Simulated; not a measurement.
Worked example: the step energy

An elementary step of CH6N2O2, closed shell (CH₃NO₂ ([NH][C]([OH])[OH]) + NH₃ → CH₃NO₂ ([NH2][C]([O])[OH]) + NH₃; H–O, H–N broken or loosened, H–N, N–H formed or tightened). “Start” and “end” are the PBE0-D4/def2-TZVP structures reached by relaxing down either side of its saddle point, with the molecules still in contact.

Program: an electronic-structure code. Basis: def2-TZVPP and def2-QZVPP. Cores are frozen in the correlated methods.

Energies in eV:

| quantity | end | start |
| --- | --- | --- |
| Hartree–Fock, triple zeta (X = 3) | -8167.92303 | -8167.11829 |
| Hartree–Fock, quadruple zeta (X = 4) | -8168.30056 | -8167.49475 |
| MP2 correlation, X = 3 | -29.16741 | -29.34919 |
| MP2 correlation, X = 4 | -31.36836 | -31.54655 |
| CCSD(T) correlation, X = 3 | -30.84830 | -31.05055 |

(1) Work out the step energy at the basis limit: extrapolate Hartree–Fock as E(X) = E∞ + A exp(−7.88 √X) and the MP2 correlation as E(X) = E∞ + B X^−2.97 (the exponents that Neese and Valeev fitted for def2-TZVPP and QZVPP), then add CCSD(T) − MP2 in triple zeta.

No T1 diagnostic of these runs exceeds 0.014.

Answers

(1) Each step is linear, so take the differences first (end − start): Hartree–Fock -0.80474 (X = 3) and -0.80581 (X = 4); MP2 correlation 0.18178 and 0.17819; CCSD(T) correlation 0.20225.
Two points give E∞ = E(4) + w [E(4) − E(3)], with w = 1/(exp(7.88 (2 − √3)) − 1) = 0.1377 for Hartree–Fock and w = 1/((4/3)^2.97 − 1) = 0.7407 for the correlation.
Hartree–Fock: -0.80581 + 0.1377 × (-0.00107) = -0.8060 eV.
MP2 correlation: 0.17819 + 0.7407 × (-0.00359) = 0.1755 eV.
CCSD(T) − MP2: 0.20225 − 0.18178 = 0.0205 eV.
Sum: -0.8060 + 0.1755 + 0.0205 = -0.6100 eV, or -14.07 kcal/mol. Plain CCSD(T) in triple zeta gives -0.6025 eV, so the larger basis shifts the result by -0.0075 eV.

Labels in which every atom is bracketed show which atoms are joined, not bond orders.

For scale, one of the runs: CCSD(T)/def2-TZVPP, 239 basis functions, launched by `dft run in.yaml --threads 4 --pin off --events-out ev --progress --plain --max-ram 9574MiB`. Time: 3.2 min of wall clock on 4 CPU threads of an Arm Neoverse V1; the host was shared. Peak host memory: 5 GiB.
